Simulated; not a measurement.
Input file:

```yaml
crystal:
  periodic: [false, false, false]
  atoms:
    - {symbol: H, position_ang: [-2.686865, 0.047936, 0.000000]}
    - {symbol: H, position_ang: [-1.667865, 0.047936, 0.000000]}
    - {symbol: Si, position_ang: [0.137135, 0.047936, 0.000000]}
    - {symbol: H, position_ang: [0.533569, -1.431577, 0.000000]}
basis:
  gaussian: {orbitals: def2-SVP}
magnetization: {spin_polarized: false, initial_magnetization: 1}
hamiltonian: {xc: hf}
output: {forces: true, orbitals: {seedname: orbitals}}
```

```sh
$ dft run in.yaml --threads 1 --pin off --events-out ev --progress --plain --max-ram 2393MiB
```

Roughly how long does this take on 1 thread of Arm Neoverse V2, shared host, and how much host memory?

0.24 s wall and 0.15 GiB.

```
324 factors; integrals over basis functions are off by at most 1.8e-3 eV
mean field evaluation 1: about -7901.8283 eV, gradient 7.4e0 eV
mean field evaluation 2: about -7901.8311 eV, gradient 7.4e0 eV
mean field evaluation 4: about -7902.2350 eV, gradient 6.7e-1 eV
mean field evaluation 8: about -7902.2420 eV, gradient 4.6e-3 eV
mean field evaluation 16: about -7902.2137 eV, gradient 2.6e0 eV
mean field evaluation 32: about -7902.2442 eV, gradient 5.9e0 eV
mean field evaluation 64: about -7902.2419 eV, gradient 2.4e-2 eV
mean field -7902.45078447 eV, -290.4097098556 hartree, gradient 7.8e-7 eV, S^2 0.750000; 2 other end points of the search recorded, 0 dependent functions left out
the calculation of the forces begins
reference -7902.45078447 eV, -290.4097098556 hartree; 9, 8 occupied and 24, 25 virtual orbitals, 324 factors
Total energy: -7902.45078447 eV, -290.4097098556 hartree
Atom 0 at    -2.686865     0.047936     0.000000 Å, force     4.361577    -0.254948     0.000000 eV/Å
Atom 1 at    -1.667865     0.047936     0.000000 Å, force    -5.545813     0.199695     0.000000 eV/Å
Atom 2 at     0.137135     0.047936     0.000000 Å, force     1.464792    -0.084899    -0.000000 eV/Å
Atom 3 at     0.533569    -1.431577     0.000000 Å, force    -0.280556     0.140153    -0.000000 eV/Å
Dipole moment:    -0.200547    -0.054448    -0.000000 e Å
```

Forces (eV/Å):
```
H    4.362 -0.255  0.000
H   -5.546  0.200  0.000
Si   1.465 -0.085  0.000
H   -0.281  0.140  0.000
```
